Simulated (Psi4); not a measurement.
# PBE/def2-TZVP (ints tolerance 1e-06, sweep point 3) run of CH4O2 (methanediol)

Aim: the vertical ionisation energy of CH4O2 (methanediol) at PBE/def2-TZVP (ints tolerance 1e-06, sweep point 3), from 2 runs. 

The calculation is run with Psi4 1.11.

4 further runs of the same task are left out: 4 set aside as unsound or not needed.

## Step 1: Starting point

The species is CH4O2 (7 atoms), meant as a singlet with charge 0. SMILES: `OCO`. Geometry: relaxed at PBE0-D4/def2-TZVP. This is a higher conformer, about 15 kJ/mol above the lowest found by a separate search.

Bond lengths: O1–C2 1.397 Å, C2–O3 1.397 Å, O1–H4 0.960 Å, C2–H5 1.100 Å, C2–H6 1.090 Å, O3–H7 0.960 Å. Angles: O1–C2–O3 114.1°, O1–C2–H5 110.6°, O1–C2–H6 106.0°, O3–C2–H5 110.6°, O3–C2–H6 106.0°, C2–O1–H4 109.5°, C2–O3–H7 109.5°, H5–C2–H6 109.4°.

## Step 2: The energy at PBE/def2-TZVP (ints tolerance 1e-06, sweep point 3)

Contents of calc.dat:

```
memory 1.6 GB

molecule {
  O     -1.179670    -0.442480    -0.114040
  C     -0.056830     0.262760     0.326010
  O      1.123360    -0.484850     0.321120
  H     -1.170080    -0.494150    -1.073060
  H      0.069750     1.188620    -0.253590
  H     -0.249370     0.512030     1.369080
  H      1.462850    -0.541920    -0.575520
  symmetry c1
}

set basis def2-TZVP
set puream true
set scf_type direct
set dft_radial_points 99
set dft_spherical_points 590
set ints_tolerance 1e-06
set maxiter 60

E = energy('pbe')
```

Run with:

```bash
$ psi4 -n 1 calc.dat calc.out
```

calc.out (excerpt; [...] marks lines left out):

```text
[...]
  Running in c1 symmetry.
[...]
  Nuclear repulsion =   81.552904967024205
[...]
  Multiplicity = 1
[...]
  Nalpha       = 13
  Nbeta        = 13
[...]
    Number of basis functions: 117
[...]
   @DF-RKS iter   1:  -190.48081236139205   -7.97470e-02   7.92732e-03 DIIS/ADIIS
[...]
   @RKS iter  10:  -190.81657136263971   -2.66167e-07   5.53533e-07 DIIS
[...]
    Orbital Energies [Eh]
    ---------------------
    Doubly Occupied:
       1A    -18.756838     2A    -18.756834     3A     -9.972014
       4A     -0.979224     5A     -0.919409     6A     -0.618783
       7A     -0.486879     8A     -0.472995     9A     -0.413403
      10A     -0.328198    11A     -0.306281    12A     -0.252469
      13A     -0.247396
[...]
  @RKS Final Energy:  -190.81657136263971
   => Energetics <=
    Nuclear Repulsion Energy =             81.5529049670242046
    One-Electron Energy =                -422.6480839879640143
    Two-Electron Energy =                 174.1888007492971724
    DFT Exchange-Correlation Energy =     -23.9101930909971117
    Empirical Dispersion Energy =           0.0000000000000000
    VV10 Nonlocal Energy =                  0.0000000000000000
    Total Energy =                       -190.8165713626397064
[...]
 Multipole Moments:
 ------------------------------------------------------------------------------------
     Multipole            Electronic (a.u.)      Nuclear  (a.u.)        Total (a.u.)
 ------------------------------------------------------------------------------------
 L = 1.  Multiply by 2.5417464519 to convert [e a0] to [Debye]
 Dipole X            :         -0.0311617            0.2207780            0.1896163
 Dipole Y            :         -1.0552775            1.4804944            0.4252170
 Dipole Z            :          0.0618730           -1.0222805           -0.9604075
 Magnitude           :                                                    1.0673080
[...]
```

Wall time 23 s (1 thread of Intel Xeon at 2.70GHz, shared host); peak memory 0.83 GiB.

## Step 3: The doublet cation, same level

Contents of input.in:

```
memory 1600 mb

molecule m {
  1 2
  O     -1.179670    -0.442480    -0.114040
  C     -0.056830     0.262760     0.326010
  O      1.123360    -0.484850     0.321120
  H     -1.170080    -0.494150    -1.073060
  H      0.069750     1.188620    -0.253590
  H     -0.249370     0.512030     1.369080
  H      1.462850    -0.541920    -0.575520
  symmetry c1
}

set globals {
  reference uks
  puream true
  scf_type direct
  dft_radial_points 99
  dft_spherical_points 590
  ints_tolerance 1e-06
  maxiter 100
}

E = energy('pbe/def2-TZVP')
```

Run with:

```bash
$ psi4 -n 1 input.in input.out
```

input.out (excerpt; [...] marks lines left out):

```text
[...]
  Running in c1 symmetry.
[...]
  Nuclear repulsion =   81.552904967024205
[...]
  Multiplicity = 2
[...]
  Nalpha       = 13
  Nbeta        = 12
[...]
    Number of basis functions: 117
[...]
   @DF-UKS iter   1:  -190.28384427729557    1.17221e-01   5.14674e-03 ADIIS/DIIS
[...]
   @UKS iter  30:  -190.41950982196872   -6.39225e-08   1.56365e-07 DIIS
[...]
   @S^2 Observed:                7.526195738E-01
[...]
    Orbital Energies [Eh]
    ---------------------
    Alpha Occupied:
       1A    -19.097925     2A    -19.097820     3A    -10.275365
       4A     -1.301110     5A     -1.242872     6A     -0.922854
       7A     -0.793930     8A     -0.791115     9A     -0.709509
      10A     -0.654664    11A     -0.602945    12A     -0.586322
      13A     -0.565940
    Alpha Virtual:
      14A     -0.243124    15A     -0.197885    16A     -0.164982
      17A     -0.139957    18A     -0.115079    19A     -0.104475
      20A     -0.015398    21A     -0.005380    22A      0.015030
      23A      0.075130    24A      0.101800    25A      0.109443
[...]
  @UKS Final Energy:  -190.41950982196872
   => Energetics <=
    Nuclear Repulsion Energy =             81.5529049670242046
    One-Electron Energy =                -414.5951170716122078
    Two-Electron Energy =                 166.1640158992648821
    DFT Exchange-Correlation Energy =     -23.5413136166456205
    Empirical Dispersion Energy =           0.0000000000000000
    VV10 Nonlocal Energy =                  0.0000000000000000
    Total Energy =                       -190.4195098219687168
[...]
 Multipole Moments:
 ------------------------------------------------------------------------------------
     Multipole            Electronic (a.u.)      Nuclear  (a.u.)        Total (a.u.)
 ------------------------------------------------------------------------------------
 L = 1.  Multiply by 2.5417464519 to convert [e a0] to [Debye]
 Dipole X            :          0.0033315            0.2207780            0.2241095
 Dipole Y            :         -0.8649996            1.4804944            0.6154949
 Dipole Z            :         -0.1049726           -1.0222805           -1.1272531
 Magnitude           :                                                    1.3037479
[...]
```

It took 87 s on 1 thread of Intel Xeon at 2.70GHz, shared host; peak memory 0.83 GiB.

## Step 4: Summary of results

At PBE/def2-TZVP (ints tolerance 1e-06, sweep point 3):

| quantity | value |
| --- | --- |
| singlet CH4O2: total energy | -190.81657 Eh |
| singlet CH4O2: dipole moment | 2.71 D |
| singlet CH4O2: HOMO energy | -6.73 eV |
| singlet CH4O2: LUMO energy | -0.30 eV |
| singlet CH4O2: HOMO–LUMO gap | 6.43 eV |
| doublet cation: total energy | -190.41951 Eh |
| doublet cation: HOMO energy (highest over α and β) | -14.84 eV |
| doublet cation: LUMO energy (lowest over α and β) | -14.78 eV |
| doublet cation: ⟨S²⟩ | 0.753 |
| vertical ionisation energy (to the doublet cation) | 10.805 eV |

What this shows: Removing an electron at fixed nuclei costs 10.80 eV (1042 kJ/mol). The negative HOMO energy of the first species, 6.73 eV, lies 4.07 eV below that difference.
